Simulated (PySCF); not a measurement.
Atom-mapped SMILES (the numbers label the heavy atoms): `[CH3:1][CH2:2][NH:3][C:4]([CH3:5])=[O:6]`. Hydrogens are named by the atom that carries them.

GIAO shifts from PySCF 2.14 on PBE0-D3(BJ)/def2-SVP geometries (one conformer, non-relativistic, equivalent nuclei averaged), against TMS at the same level and in the same medium; PCM means IEF-PCM chloroform.

Measured (solution, not stated per compound (mostly CDCl3 or CCl4); Pretsch, Buehlmann, Badertscher, Structure Determination of Organic Compounds, 4th ed. (2009)): C2 34.4, C1 14.6, H(C2) 3.26, H(C1) 1.14 ppm.

Problem. Which unscaled values do PBE0/pcSseg-1, gas; PBE0/pcSseg-1, PCM; WP04/pcSseg-1, PCM; wB97X-D/pcSseg-1, PCM give, and how close are they?

Solution. 
```
atoms  measured  PBE0/pcSseg-1, gas  PBE0/pcSseg-1, PCM  WP04/pcSseg-1, PCM  wB97X-D/pcSseg-1, PCM
   C2      34.4                34.1                34.1                37.4                   33.9
   C1      14.6                18.0                18.3                19.6                   18.6
H(C2)      3.26                3.24                3.26                3.21                   3.22
H(C1)      1.14                0.97                1.01                1.04                   1.02
```

Mean absolute error for ¹³C: PBE0/pcSseg-1, gas 1.8, PBE0/pcSseg-1, PCM 2.0, WP04/pcSseg-1, PCM 4.0, wB97X-D/pcSseg-1, PCM 2.3 ppm.

Mean absolute error for ¹H: PBE0/pcSseg-1, gas 0.09, PBE0/pcSseg-1, PCM 0.06, WP04/pcSseg-1, PCM 0.07, wB97X-D/pcSseg-1, PCM 0.08 ppm.

Hydrogen bonding in solution deshields acid and N–H amide carbonyl carbons by as much as 10 ppm beyond these values.

Wall time of the runs with 15 atoms in the input: WP04/pcSseg-1 NMR shielding, 12 s; wB97X-D/pcSseg-1 NMR shielding, 15 s; PBE0/pcSseg-1 NMR shielding (2 runs), 13 to 21 s each. They ran on one thread (processor not recorded). Each time covers all that its run computed.
